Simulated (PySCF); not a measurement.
Work out the structure from these simulated measurements.

Formula: C4H3ClO.

* Triplet: lowest triplet excitation (Tamm–Dancoff): 3.65 eV [TDA CAM-B3LYP/def2-SVPD]
* UV, strongest line: among the 8 lowest singlet transitions: S2 at 5.81 eV (214 nm, f = 0.289) [TDDFT CAM-B3LYP/def2-SVPD]
* UV, first state: lowest singlet excitation: 4.08 eV (304 nm, f = 0.000) [TDDFT CAM-B3LYP/def2-SVPD]
* 1H NMR: chemical shifts (computed TMS as zero) by class: 5.98 (1 H), 3.35 (2 H) ppm [GIAO PBE0/pcSseg-1]
* 13C NMR: chemical shifts (computed TMS as zero) by class: 184.2 (1 C), 180.9 (1 C), 144.5 (1 C), 57.7 (1 C) ppm [GIAO PBE0/pcSseg-1]
* Polarisability: 62.5 au [CAM-B3LYP/def2-SVPD]
* Rotational structure: rotational constants A, B, C: 12.777, 1.573, 1.413 GHz [GFN2-xTB]

Electronic properties: PySCF, gas phase, density fitting. Levels stand in brackets. Isolated species at its GFN2-xTB geometry, gas phase. Each NMR value is the plain mean over a class of atoms that symmetry, rotation or inversion makes alike.

Problem. Propose a structure and show how it fits.

Solution. Numbering: `[O:1]=[C:2]1[CH:3]=[C:4]([Cl:5])[CH2:6]1`. Its formula, C4H3ClO, gives 3 degrees of unsaturation: 1 ring and 2 π bonds in the structure found. 4 carbons fall into 4 classes; from least to most shielded: ketone carbonyl carbon [C2] (184.2 ppm), vinylic C–Cl carbon [C4] (180.9 ppm), alkene CH carbon [C3] (144.5 ppm), sp3 carbon next to a carbonyl [C6] (57.7 ppm). Hydrogen classes from least to most shielded: 1 H on an alkene CH carbon, C3 (5.98 ppm), 2 H on an sp3 carbon next to a carbonyl, C6 (3.35 ppm). S1 is mainly HOMO→LUMO (weight 0.92); the largest Löwdin shares of the orbital it empties are 0.55 on the ketone oxygen, 0.14 on the sp3 carbon next to a carbonyl, 0.13 on the ketone carbonyl carbon and 0.10 on the alkene CH carbon, of the orbital it fills 0.32 on the vinylic C–Cl carbon, 0.17 on the ketone oxygen, 0.16 on the ketone carbonyl carbon and 0.15 on the alkene CH carbon. The optimised geometry has point group Cs and is an asymmetric top. Structure: `O=C1C=C(Cl)C1`. Computed isomers that give other values at the same levels: `C#CCC(=O)Cl` (13C chemical shifts (computed TMS as zero) by class: 178.7 (1 C), 83.3 (1 C), 78.8 (1 C), 38.8 (1 C) ppm); `CC#CC(=O)Cl` (13C chemical shifts (computed TMS as zero) by class: 157.5 (1 C), 106.3 (1 C), 79.9 (1 C), 5.3 (1 C) ppm). The assignments are read from this structure; whether some other isomer fits the data as well wasn't checked.

Wall times with 9 atoms in the input: PBE0/pcSseg-1 NMR shielding (3 runs), 11 to 28 s each; TDDFT CAM-B3LYP/def2-SVPD, 20 s. They ran on one thread of Arm Neoverse V1 or Arm Neoverse V2 (where recorded). This isn't a like-for-like benchmark. Some hosts were shared, so the times are rough.
